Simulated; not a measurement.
Results of r²SCAN+SOC (PAW) for wurtzite MgTe.

Run with plane-wave cutoff 560 eV, 12×12×6 k mesh (along the axes of the cell as run), Fermi–Dirac smearing 0.01 eV, PAW data made under PBE.

A third-order Birch–Murnaghan fit to the energies gives V0 = 33.818 Å³/atom, B0 = 37.3 GPa, B′ = 4.1.

```csv
V (Å³/atom),P (GPa)
32.477,(withheld)
33.154,0.769
33.830,-0.014
34.507,(withheld)
35.184,(withheld)
```

Q: Estimate the withheld pressures from this fit; the answers are the runs' own values.

A: 
- 32.477, P (GPa): 1.637
- 34.507, P (GPa): -0.721
- 35.184, P (GPa): -1.360

The formula P = (3/2) B0 (x^(7/3) − x^(5/3)) [1 + (3/4)(B′ − 4)(x^(2/3) − 1)] with x = V0/V meets the computed pressures within 0.01 GPa when these rounded values are put in.

Shape and atoms are relaxed at each volume.

Note: the bulk modulus comes from volumes at which shape and atoms were relaxed.

The result took very roughly 2.1 core-hours.
